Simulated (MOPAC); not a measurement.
**CH5BS (SMILES BSC) at MNDOD**

What is the vertical ionisation energy of CH5BS at MNDOD? 

The results are computed with MOPAC 23.2.5.

14 further runs of the same task are left out: 14 set aside as unsound or not needed.

## (1) Starting point

CH5BS: 8 atoms, total charge 0, spin state singlet. As SMILES, `BSC`. The shape was relaxed beforehand at MNDOD.

Bond lengths: B1–S2 1.677 Å, S2–C3 1.801 Å, B1–H4 1.164 Å, B1–H5 1.164 Å, C3–H6 1.112 Å, C3–H7 1.112 Å, C3–H8 1.110 Å. Angles: B1–S2–C3 114.0°, S2–B1–H4 124.3°, S2–B1–H5 118.2°, S2–C3–H6 109.3°, S2–C3–H7 109.3°, S2–C3–H8 113.0°, H4–B1–H5 117.5°, H6–C3–H7 108.3°, H6–C3–H8 108.4°, H7–C3–H8 108.4°.

## (2) Vibrational wavenumbers at MNDOD

ch5bs.mop

```
mndod thermo(200,600,200) force aux(precision=9) threads=1
CH5BS, MNDOD

B     -0.847814 +1     1.006475 +1    -0.938336 +1
S      0.626362 +1     0.811059 +1    -0.164035 +1
C      0.783798 +1    -0.744845 +1     0.729046 +1
H     -1.708020 +1     0.223284 +1    -0.916223 +1
H     -1.028432 +1     1.987408 +1    -1.538620 +1
H      0.986472 +1    -0.533977 +1     1.801883 +1
H      1.641537 +1    -1.320619 +1     0.317625 +1
H     -0.126530 +1    -1.376773 +1     0.662162 +1
```

Command:

```sh
$ mopac ch5bs.mop
```

ch5bs.out:

```text
MOPAC v23.2.5
MNDOD CALCULATION RESULTS

 *  MNDOD      - The MNDOD Hamiltonian to be used
 *  FORCE      - FORCE CALCULATION SPECIFIED
 *  THREADS=1  - MULTI-THREADING NOT USED
 *  AUX        - OUTPUT AUXILIARY INFORMATION
 *  THERMO     - THERMODYNAMIC QUANTITIES TO BE CALCULATED
mndod thermo(200,600,200) force aux(precision=9) threads=1
 CH5BS, MNDOD

   ATOM   CHEMICAL          X               Y               Z
  NUMBER   SYMBOL      (ANGSTROMS)     (ANGSTROMS)     (ANGSTROMS)

     1       B         -0.84781400  *   1.00647500  *  -0.93833600  *
     2       S          0.62636200  *   0.81105900  *  -0.16403500  *
     3       C          0.78379800  *  -0.74484500  *   0.72904600  *
[... 4 lines of this table left out ...]
     8       H         -0.12653000  *  -1.37677300  *   0.66216200  *

          CARTESIAN COORDINATES

    NO.       ATOM           X           Y           Z

     1         B         -0.8478      1.0065     -0.9383
     2         S          0.6264      0.8111     -0.1640
     3         C          0.7838     -0.7448      0.7290
[... 4 lines of this table left out ...]
     8         H         -0.1265     -1.3768      0.6622

           Empirical Formula: C H5 B S  =     8 atoms

      MOLECULAR POINT GROUP   :   Cs

      RHF CALCULATION, NO. OF DOUBLY OCCUPIED LEVELS = 9

          HEAT OF FORMATION =     -24.178859 KCALS/MOLE

          CARTESIAN COORDINATE DERIVATIVES

   NUMBER  ATOM         X            Y            Z

     1       B      0.003601    -0.001874    -0.001396
     2       S     -0.000467    -0.000052    -0.005003
     3       C      0.002011    -0.000177     0.003773
[... 4 lines of this table left out ...]
     8       H      0.003550     0.002318     0.002531

 DIPOLE           X         Y         Z       TOTAL
 POINT-CHG.     2.416     0.057    -0.000     2.417
 HYBRID        -0.826     1.199     0.000     1.456
 SUM            1.590     1.256    -0.000     2.026

          GRADIENT NORM =   0.01407

          MOLECULAR WEIGHT =   59.92

          ROTATIONAL CONSTANTS IN CM(-1)

          A =    0.88565014   B =    0.24408612   C =    0.19874140

           PRINCIPAL MOMENTS OF INERTIA IN UNITS OF 10**(-40)*GRAM-CM**2

          A =       31.6084   B =      114.6890   C =      140.8564

          ORIENTATION OF MOLECULE IN FORCE CALCULATION

    NO.       ATOM         X         Y         Z

     1          B      -1.4900   -0.4294    0.0000
     2          S       0.1866   -0.4294    0.0000
     3          C       0.9189    1.2159    0.0000
[... 4 lines of this table left out ...]
     8          H       0.1612    2.0273   -0.0114

    FIRST DERIVATIVES WILL BE USED IN THE CALCULATION OF SECOND DERIVATIVES

          ESTIMATED TIME TO COMPLETE CALCULATION =        0.19 SECONDS

    FOR POINT-GROUP Cs   THERE ARE   2 UNIQUE SYMMETRY FUNCTIONS.

 STEP:   1 TIME =     0.00 SECS, INTEGRAL =      0.00 TIME LEFT: 172799.99
 STEP:   2 TIME =     0.00 SECS, INTEGRAL =      0.01 TIME LEFT: 172799.99
 STEP:   3 TIME =     0.00 SECS, INTEGRAL =      0.01 TIME LEFT: 172799.98
 STEP:   4 TIME =     0.00 SECS, INTEGRAL =      0.02 TIME LEFT: 172799.98
 STEP:   5 TIME =     0.00 SECS, INTEGRAL =      0.02 TIME LEFT: 172799.98
 STEP:   6 TIME =     0.00 SECS, INTEGRAL =      0.02 TIME LEFT: 172799.97
 STEP:   7 TIME =     0.00 SECS, INTEGRAL =      0.03 TIME LEFT: 172799.97
 STEP:   8 TIME =     0.00 SECS, INTEGRAL =      0.03 TIME LEFT: 172799.96
 STEP:   9 TIME =     0.00 SECS, INTEGRAL =      0.04 TIME LEFT: 172799.96
 STEP:  10 TIME =     0.00 SECS, INTEGRAL =      0.04 TIME LEFT: 172799.96
 STEP:  11 TIME =     0.00 SECS, INTEGRAL =      0.04 TIME LEFT: 172799.96
 STEP:  12 TIME =     0.00 SECS, INTEGRAL =      0.04 TIME LEFT: 172799.96
 STEP:  13 TIME =     0.00 SECS, INTEGRAL =      0.04 TIME LEFT: 172799.96
 STEP:  14 TIME =     0.00 SECS, INTEGRAL =      0.04 TIME LEFT: 172799.95
 STEP:  15 TIME =     0.00 SECS, INTEGRAL =      0.04 TIME LEFT: 172799.95
 STEP:  16 TIME =     0.00 SECS, INTEGRAL =      0.04 TIME LEFT: 172799.95
 STEP:  17 TIME =     0.00 SECS, INTEGRAL =      0.05 TIME LEFT: 172799.95
 STEP:  18 TIME =     0.00 SECS, INTEGRAL =      0.05 TIME LEFT: 172799.95
 STEP:  19                       INTEGRAL =      0.05 TIME LEFT: 172799.95
 STEP:  20                       INTEGRAL =      0.05 TIME LEFT: 172799.95
 STEP:  21                       INTEGRAL =      0.05 TIME LEFT: 172799.95
 STEP:  22 TIME =     0.00 SECS, INTEGRAL =      0.05 TIME LEFT: 172799.94
 STEP:  23 TIME =     0.00 SECS, INTEGRAL =      0.05 TIME LEFT: 172799.94
 STEP:  24 TIME =     0.00 SECS, INTEGRAL =      0.05 TIME LEFT: 172799.94

(To convert to Hartree/Bohr^2, multiply by (10^(-21) x N x a0^2)/(4.184 x 627.51) =  0.0642)

           FORCE MATRIX IN MILLIDYNES/ANGSTROM

                  B  1       S  2       C  3       H  4       H  5       H  6
 ------------------------------------------------------------------------------
     B    1  10.996019
     S    2   4.511315   8.323842
     C    3   0.394078   3.743988  14.170733
     H    4   4.494182   0.541350   0.073007   4.824334
     H    5   4.504410   0.453131   0.138370   0.401902   4.846898
     H    6   0.060254   0.590868   5.238185   0.010391   0.023794   6.058656
     H    7   0.060128   0.590454   5.238091   0.011191   0.024261   0.572941
     H    8   0.042931   0.638006   5.278439   0.009348   0.007496   0.570146

                  H  7       H  8
 ------------------------------
     H    7   6.058656
     H    8   0.570134   6.089910

          HEAT OF FORMATION =     -24.178859 KCALS/MOLE

          ZERO POINT ENERGY      40.060 KCAL/MOL

[... 2 lines left out ...]
         DOES NOT INCLUDE THE  1 IMAGINARY FREQUENCIES
[... 33 lines left out ...]
           MASS-WEIGHTED COORDINATE ANALYSIS (NORMAL COORDINATES)
[... 35 lines left out ...]
 TRANSITION DIPOLE   0.0236         C 3 -- H 7         +32.8% (-99.9%)      0.4%
[... 7 lines left out ...]
 TRANSITION DIPOLE   0.3147         S 2 -- C 3         +18.1% (187.7%)      2.0%
[... 8 lines left out ...]
 TRANSITION DIPOLE   0.1220         B 1 -- H 4         +41.2% ( 99.5%)      0.0%
[... 7 lines left out ...]
 TRANSITION DIPOLE   0.3920         B 1 -- H 5         +18.8% ( 75.9%)     33.0%
[... 8 lines left out ...]
 TRANSITION DIPOLE   0.4915         S 2 -- C 3         +16.8% ( 64.6%)     98.8%
[... 8 lines left out ...]
 TRANSITION DIPOLE   1.3918         S 2 -- C 3         +15.3% ( 60.6%)     96.8%
[... 5 lines left out ...]
 VIBRATION          7    3A"         ATOM PAIR     ENERGY CONTRIBUTION    RADIAL
 FREQUENCY          1014.86         B 1 -- H 4         +26.9% ( 56.6%)      0.0%
 TRANSITION DIPOLE   0.2513         B 1 -- H 5         +22.7% ( 52.0%)      0.0%
 TRAVEL (Ang.)       0.3581         C 3 -- H 7         +17.5% ( 45.7%)      8.9%
 REDUCED MASS        0.5182         C 3 -- H 6         +17.5% ( 45.6%)      8.5%
 EFFECTIVE MASS      2.8187
 FORCE CONSTANT      0.3144

 VIBRATION          8    4A"         ATOM PAIR     ENERGY CONTRIBUTION    RADIAL
 FREQUENCY          1037.26         C 3 -- H 7         +30.1% ( 66.6%)      9.4%
 TRANSITION DIPOLE   0.0793         C 3 -- H 6         +30.1% ( 66.6%)      9.0%
 TRAVEL (Ang.)       0.4111         C 3 -- H 8         +12.2% ( 42.4%)      0.0%
 REDUCED MASS        0.3848         B 1 -- H 5         +10.9% ( 40.1%)      0.0%
 EFFECTIVE MASS      2.7843
 FORCE CONSTANT      0.2439

 VIBRATION          9    5A'         ATOM PAIR     ENERGY CONTRIBUTION    RADIAL
 FREQUENCY          1057.81         C 3 -- H 8         +33.4% ( 75.8%)      9.4%
 TRANSITION DIPOLE   0.4614         C 3 -- H 6         +16.3% ( 52.9%)      5.8%
 TRAVEL (Ang.)       0.2711         C 3 -- H 7         +16.2% ( 52.8%)      5.2%
 REDUCED MASS        0.8676         B 1 -- S 2         +12.0% ( 45.4%)     90.7%
 EFFECTIVE MASS      6.0041
 FORCE CONSTANT      0.5720

 VIBRATION         10    6A'         ATOM PAIR     ENERGY CONTRIBUTION    RADIAL
 FREQUENCY          1343.24         B 1 -- H 5         +45.8% ( 65.0%)      1.5%
 TRANSITION DIPOLE   1.0180         B 1 -- H 4         +43.3% ( 63.2%)      2.2%
 TRAVEL (Ang.)       0.2952         B 1 -- S 2         +10.7% ( 31.5%)    100.0%
 REDUCED MASS        0.5760
 EFFECTIVE MASS      2.2021
 FORCE CONSTANT      0.6123

 VIBRATION         11    7A'         ATOM PAIR     ENERGY CONTRIBUTION    RADIAL
 FREQUENCY          1417.10         C 3 -- H 6         +43.9% ( 57.8%)      1.9%
 TRANSITION DIPOLE   0.0724         C 3 -- H 7         +43.8% ( 57.8%)      1.4%
 TRAVEL (Ang.)       0.3256         C 3 -- H 8          +6.9% ( 22.8%)     80.5%
 REDUCED MASS        0.4488         S 2 -- C 3          +5.4% ( 20.3%)      0.6%
 EFFECTIVE MASS      1.5934
 FORCE CONSTANT      0.5309

 VIBRATION         12    5A"         ATOM PAIR     ENERGY CONTRIBUTION    RADIAL
 FREQUENCY          1420.73         C 3 -- H 8         +53.4% ( 63.4%)      0.0%
 TRANSITION DIPOLE   0.0379         C 3 -- H 7         +20.8% ( 39.6%)     10.8%
 TRAVEL (Ang.)       0.3363         C 3 -- H 6         +20.8% ( 39.6%)      9.6%
 REDUCED MASS        0.4197         S 2 -- C 3          +5.0% ( 19.4%)      0.0%
 EFFECTIVE MASS      1.5540
 FORCE CONSTANT      0.4990

 VIBRATION         13    8A'         ATOM PAIR     ENERGY CONTRIBUTION    RADIAL
 FREQUENCY          1454.39         C 3 -- H 8         +32.4% ( 56.5%)      2.5%
 TRANSITION DIPOLE   0.4184         C 3 -- H 6         +30.2% ( 54.6%)      1.4%
 TRAVEL (Ang.)       0.3015         C 3 -- H 7         +30.2% ( 54.6%)      1.4%
 REDUCED MASS        0.5100         S 2 -- C 3          +7.1% ( 26.6%)     99.8%
 EFFECTIVE MASS      2.1639
 FORCE CONSTANT      0.6355

 VIBRATION         14    9A'         ATOM PAIR     ENERGY CONTRIBUTION    RADIAL
 FREQUENCY          2930.76         B 1 -- H 4         +55.2% ( 74.1%)     95.9%
 TRANSITION DIPOLE   0.2679         B 1 -- H 5         +44.1% ( 66.3%)     93.4%
 TRAVEL (Ang.)       0.2174         B 1 -- S 2          +0.7% (  8.4%)     99.9%
 REDUCED MASS        0.4870
 EFFECTIVE MASS      1.2692
 FORCE CONSTANT      2.4642

 VIBRATION         15   10A'         ATOM PAIR     ENERGY CONTRIBUTION    RADIAL
 FREQUENCY          2978.89         B 1 -- H 5         +54.6% ( 75.5%)     98.0%
 TRANSITION DIPOLE   0.1175         B 1 -- H 4         +44.0% ( 67.8%)     96.7%
 TRAVEL (Ang.)       0.2049         B 1 -- S 2          +1.4% ( 12.3%)      0.1%
 REDUCED MASS        0.5390
 EFFECTIVE MASS      1.6021
 FORCE CONSTANT      2.8180

 VIBRATION         16    6A"         ATOM PAIR     ENERGY CONTRIBUTION    RADIAL
 FREQUENCY          3257.78         C 3 -- H 7         +49.1% ( 72.0%)     97.7%
 TRANSITION DIPOLE   0.1253         C 3 -- H 6         +49.1% ( 72.0%)     97.1%
 TRAVEL (Ang.)       0.2018         S 2 -- C 3          +0.9% (  9.8%)      0.0%
 REDUCED MASS        0.5081         C 3 -- H 8          +0.9% (  9.5%)      0.0%
 EFFECTIVE MASS      1.4883
 FORCE CONSTANT      3.1769

 VIBRATION         17   11A'         ATOM PAIR     ENERGY CONTRIBUTION    RADIAL
 FREQUENCY          3262.17         C 3 -- H 8         +61.3% ( 80.5%)     99.1%
 TRANSITION DIPOLE   0.0874         C 3 -- H 7         +18.9% ( 44.7%)     84.8%
 TRAVEL (Ang.)       0.2087         C 3 -- H 6         +18.9% ( 44.7%)     86.3%
 REDUCED MASS        0.4747         S 2 -- C 3          +0.9% ( 10.0%)      0.1%
 EFFECTIVE MASS      1.4941
 FORCE CONSTANT      2.9759

 VIBRATION         18   12A'         ATOM PAIR     ENERGY CONTRIBUTION    RADIAL
 FREQUENCY          3325.23         C 3 -- H 8         +37.6% ( 59.4%)     97.2%
 TRANSITION DIPOLE   0.0490         C 3 -- H 6         +31.1% ( 54.0%)     96.1%
 TRAVEL (Ang.)       0.2480         C 3 -- H 7         +31.1% ( 54.0%)     96.2%
 REDUCED MASS        0.3297         S 2 -- C 3          +0.2% (  4.3%)     99.7%
 EFFECTIVE MASS      1.1224
 FORCE CONSTANT      2.1476

      SYMMETRY NUMBER FOR POINT-GROUP Cs  =  1

          SYSTEM IS A GROUND STATE

 CH5BS, MNDOD

          MOLECULE IS NOT LINEAR

          THERE ARE 18 GENUINE VIBRATIONS IN THIS SYSTEM
          THIS THERMODYNAMICS CALCULATION IS LIMITED TO
          MOLECULES WHICH HAVE NO INTERNAL ROTATIONS

                    CALCULATED THERMODYNAMIC PROPERTIES
                                          *
   TEMP. (K)   PARTITION FUNCTION   H.O.F.    ENTHALPY  HEAT CAPACITY ENTROPY
                                   KCAL/MOL   CAL/MOLE    CAL/K/MOL  CAL/K/MOL

 298.00  VIB.     0.3775D+01                  1043.9600     7.7973     6.1430
         ROT.     0.2549D+05                   888.3052     2.9809    23.1440
         INT.     0.9623D+05                  1932.2653    10.7782    29.2869
[... 19 lines of this table left out ...]
         TOT.                      -17.934    9657.1575    24.9349    81.5678

   *: NOTE: HEATS OF FORMATION ARE RELATIVE TO THE
            ELEMENTS IN THEIR STANDARD STATE AT 298K
              (=  Standard Enthalpy of Formation).

            Hvib:  Zero-point energy is not included.
                   frequencies of less than zero cm-1 are not included.
            Hrot = (3/2)RT
            Htra = (3/2)RT + pV = (5/2)RT

            Heat capacity is Cp, not Cv

           FORCE CONSTANT IN CARTESIAN COORDINATES (Millidynes/A)

    ATOM   CHEMICAL       X               Y               Z
   NUMBER   SYMBOL  FORCE CONSTANT  FORCE CONSTANT  FORCE CONSTANT

      1       B        7.812193        7.544703        1.686320
      2       S        6.356880        4.995633        0.627355
      3       C        8.361780        7.634280        8.472901
[... 4 lines of this table left out ...]
      8       H        3.217899        3.577439        0.675086

 *                    *
 * JOB ENDED NORMALLY *
 *                    *

 TOTAL JOB TIME:             0.10 SECONDS

 == MOPAC DONE ==
```

Run time: 0.12 s. Hardware: 1 thread of Arm Neoverse V2, shared host.

(Part 1 of 2 ends here.)
